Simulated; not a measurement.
fcc Rh was calculated with PBEsol (PAW).

Settings: plane-wave cutoff 520 eV, 18×18×18 k mesh, Fermi–Dirac smearing 0.1 eV, perturbation theory, force constants from a 6×6×6 q mesh, no spin polarisation, scalar-relativistic PAW data made under PBE.

Quasi-harmonic lattice constant against temperature at zero pressure (zero-point motion included); the last value is withheld.

| T (K) | lattice constant (Å) |
|---|---|
| 300 | 3.7895 |
| 400 | 3.7926 |
| 500 | 3.7959 |
| 600 | 3.7994 |
| 700 | 3.8029 |
| 800 | ? |

### Question
Fit a straight line to the rows shown and predict the value at 800 K, and give the mean linear expansion coefficient over the rows shown.

### Answer
Means: 500 K and 3.79606 Å. Σ(T − T̄)(y − ȳ) = 3.3600 and Σ(T − T̄)² = 100000, so the slope is 3.36e-05 Å/K. Divided by the mean, α = 8.9 × 10⁻⁶/K. At 800 K: 3.79606 + (3.36e-05) × 300 = 3.8061 Å. The run gives 3.8066 Å.

At 300 K the run's own coefficient is 8.0 × 10⁻⁶/K.

Anharmonicity beyond the change of volume is left out.
